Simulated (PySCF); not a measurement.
**Dipole moment and polarisability of `FC(F)(Cl)CCl`**

Species: C2H2Cl2F2.
Numbering: `[F:1][C:2]([F:3])([Cl:4])[CH2:5][Cl:6]` (hydrogens: H7, H8 on C5)

Cartesian coordinates in Å at the PBE0-D3(BJ)/def2-SVP level; atoms count from 1:
```
atom  x, y, z in Å
F1    -0.9293    1.4869    0.2580
C2    -0.6506    0.1772    0.2809
F3    -0.7291   -0.2327    1.5453
Cl4   -1.8704   -0.6801   -0.6788
C5     0.7512   -0.0101   -0.2678
Cl6    1.2804   -1.6912   -0.2270
H7     0.7795    0.3570   -1.3012
H8     1.4276    0.5927    0.3549
```

Level: PBE0/def2-SVPD (PySCF), static field, nuclei fixed, core orbitals frozen in the response. The polarisability tensor in these axes (au):

```
x   58.42 -2.26  2.86
y   -2.26 56.25  2.16
z    2.86  2.16 48.71
```

Task: What are the eigenvalues, a third of the trace, and Δα (Δα² = ½Σ(αi − αj)² over the three pairs)?

Result: Principal values 47.12, 56.24 and 60.02 au; mean 54.46 au = 8.07 Å³ = 8.98 × 10⁻⁴⁰ C²·m²/J; Δα = 11.48 au (21 % of the mean).

Task: What is the dipole moment, and where does it point?

Result: (1.18, 1.04, -0.73) D, 1.74 D in size, pointing from the negative to the positive side. Measured along this direction, the outermost atoms are Cl4 and F3 at the negative end and H7 and H8 at the positive end.

Task: Directions of the eigenvectors, and the extent of the frame along each?

Result: Largest value along (0.88, -0.45, 0.14), where the nuclei span 3.31 Å; middle along (0.37, 0.85, 0.38), 2.70 Å; least along (-0.29, -0.29, 0.91), 3.20 Å. 

Task: Find the Langevin capture rate constant for H3O+ (19.018 u) meeting this molecule (133.950 u), k = 2.342 × 10⁻⁹ cm³/s × √(α in Å³ / reduced mass in u).

Result: The reduced mass is 16.65 u, so k = 1.63 × 10⁻⁹ cm³/s. The formula leaves out the permanent dipole, which adds to the capture rate.

Task: What would n − 1 = 2πNα be for an ideal gas of these molecules at 350 K and 1 atm, electronic part alone?

Result: N = p/kT = 2.0968 × 10¹⁹ cm⁻³, so n − 1 = 2π × N × 8.07 × 10⁻²⁴ cm³ = 1063 × 10⁻⁶ at long wavelengths, for an ideal gas.

Task: Estimate the molar refractivity from the static electronic polarisability.

Result: Lorentz–Lorenz: R = (4π/3)N_A α = 2.5225 cm³/(mol·Å³) × 8.07 Å³ = 20.4 cm³/mol, in the limit of long wavelengths.

Task: In TDDFT the mean static polarisability is Σ f/ω² over all singlet excitations (ω in hartree). How much of it do the 10 lowest give? Their energies (eV) and oscillator strengths: 7.34, 0.0012; 7.46, 0.0028; 7.79, 0.0004; 7.84, 0.0077; 8.17, 0.0009; 8.28, 0.0244; 8.52, 0.0226; 8.61, 0.0025; 8.67, 0.0372; 8.74, 0.0010.

Result: They add up to 1.05 au, 1.9 % of the 54.46 au; the largest single term is 0.37 au, from the state at 8.67 eV. Terms in order: 0.02, 0.04, 0.00, 0.09, 0.01, 0.26, 0.23, 0.02, 0.37, 0.01 au. Higher excitations give the rest. The strengths listed sum to 0.101.

The structure is a single PBE0-D3(BJ)/def2-SVP conformer in the gas phase; no vibrational or solvent corrections.

Run time: the TDDFT PBE0/def2-SVPD run behind this (8 atoms in its input) took 86 s (wall time) on one thread of Arm Neoverse V2, with a peak memory of 0.75 GiB. The host was shared with other jobs.
